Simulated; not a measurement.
**C4H6O: ranking of conformers from a Python script**

The task is a ranking of conformers, for C4H6O.

All numbers are computed with an electronic-structure code through its Python package. Level of theory: B3LYP/def2-SVP.

**1. Starting point**

The script builds its own geometries from the SMILES C#COCC.

The script holds or builds the structure itself.

**2. The script**

conformers_c4h6o.py reads:

```python
import dft as az
from rdkit import Chem
from rdkit.Chem import AllChem


def main() -> None:
    rd = Chem.AddHs(Chem.MolFromSmiles("C#COCC"))
    ids = list(AllChem.EmbedMultipleConfs(rd, numConfs=20, randomSeed=835, pruneRmsThresh=0.4))
    field = [energy for _, energy in AllChem.MMFFOptimizeMoleculeConfs(rd)]
    distinct = {round(e, 2): i for i, e in zip(ids, field)}
    chosen = sorted(distinct.items())[:3]
    found = []
    for force_field, index in chosen:
        c4h6o = az.Crystal.molecule()
        for atom, xyz in zip(rd.GetAtoms(), rd.GetConformer(index).GetPositions()):
            c4h6o = c4h6o.atom(atom.GetSymbol(), xyz.round(5).tolist())
        setup = (
            c4h6o.calculation()
            .basis(gaussian="def2-SVP")
            .functional("B3LYP")
        )
        found.append(setup.run(threads=1).report["free_energy_ev"])
    print("conformer   MMFF (kcal/mol)   this level (eV)")
    for (force_field, index), e in zip(chosen, found):
        print(f"{index:9d} {force_field - chosen[0][0]:17.2f} {(e - min(found)):17.3f}")


if __name__ == "__main__":
    main()
```

**3. The input behind the calls**

The package turns the script's settings into the engine's input (first run):

```yaml
crystal:
  periodic: [false, false, false]
  atoms:
    - { symbol: C, position_ang: [2.71973, 0.16428, 1.02622] }
    - { symbol: C, position_ang: [1.52522, 0.06433, 0.9676] }
    - { symbol: O, position_ang: [0.19929, -0.04599, 0.91843] }
    - { symbol: C, position_ang: [-0.24947, -0.13588, -0.43143] }
    - { symbol: C, position_ang: [-1.76165, -0.2592, -0.4243] }
    - { symbol: H, position_ang: [3.77898, 0.25319, 1.0854] }
    - { symbol: H, position_ang: [0.18782, -1.01715, -0.91694] }
    - { symbol: H, position_ang: [0.04224, 0.76393, -0.98715] }
    - { symbol: H, position_ang: [-2.07351, -1.14604, 0.1373] }
    - { symbol: H, position_ang: [-2.21676, 0.6065, 0.06822] }
    - { symbol: H, position_ang: [-2.15189, -0.33127, -1.44335] }
basis:
  gaussian:
    orbitals: def2-SVP
hamiltonian:
  xc: b3lyp
```

**4. Running it**

On the command line:

```bash
> python conformers_c4h6o.py
```

The program printed:

```text
conformer   MMFF (kcal/mol)   this level (eV)
        0              0.00             0.000
        2              1.30             0.028
```

It took 5.9 s on 1 thread of Arm Neoverse V1, shared host; peak memory 0.29 GiB.

**5. What changed from run to run**

The engine's inputs for the other runs:

Run 2, against run 1:

```diff
@@ -4,11 +4,11 @@
-    - { symbol: C, position_ang: [2.71973, 0.16428, 1.02622] }
-    - { symbol: C, position_ang: [1.52522, 0.06433, 0.9676] }
-    - { symbol: O, position_ang: [0.19929, -0.04599, 0.91843] }
-    - { symbol: C, position_ang: [-0.24947, -0.13588, -0.43143] }
-    - { symbol: C, position_ang: [-1.76165, -0.2592, -0.4243] }
-    - { symbol: H, position_ang: [3.77898, 0.25319, 1.0854] }
-    - { symbol: H, position_ang: [0.18782, -1.01715, -0.91694] }
-    - { symbol: H, position_ang: [0.04224, 0.76393, -0.98715] }
-    - { symbol: H, position_ang: [-2.07351, -1.14604, 0.1373] }
-    - { symbol: H, position_ang: [-2.21676, 0.6065, 0.06822] }
-    - { symbol: H, position_ang: [-2.15189, -0.33127, -1.44335] }
+    - { symbol: C, position_ang: [2.60577, -0.17607, 0.34121] }
+    - { symbol: C, position_ang: [1.58409, 0.33965, 0.70245] }
+    - { symbol: O, position_ang: [0.45801, 0.91701, 1.11723] }
+    - { symbol: C, position_ang: [-0.6174, 0.68928, 0.20871] }
+    - { symbol: C, position_ang: [-1.35386, -0.59096, 0.56463] }
+    - { symbol: H, position_ang: [3.51524, -0.63123, 0.02646] }
+    - { symbol: H, position_ang: [-1.30516, 1.53642, 0.30611] }
+    - { symbol: H, position_ang: [-0.27426, 0.67327, -0.83415] }
+    - { symbol: H, position_ang: [-1.69395, -0.56298, 1.60507] }
+    - { symbol: H, position_ang: [-0.69754, -1.46161, 0.46595] }
+    - { symbol: H, position_ang: [-2.22095, -0.73278, -0.08671] }
```

**6. What each run gave**

From the records of these 2 runs:

```tsv
run	energy from run 1 (eV)	SCF cycles	CPU time (s)
1	0.0000	18	2.7
2	0.0281	17	2.6
```

**7. Summary of results**

```
        quantity     value
   runs compared         2
          lowest     run 1
next above it by  0.028 eV
```

In words: The structures are force-field minima, not relaxed at this level. Of those tried, run 1 is lowest; run 2 lies 0.028 eV above it. The conformers keep their force-field geometries. b3lyp holds the VWN-RPA fit, as in Gaussian; the form of ORCA and Turbomole is b3lyp5.
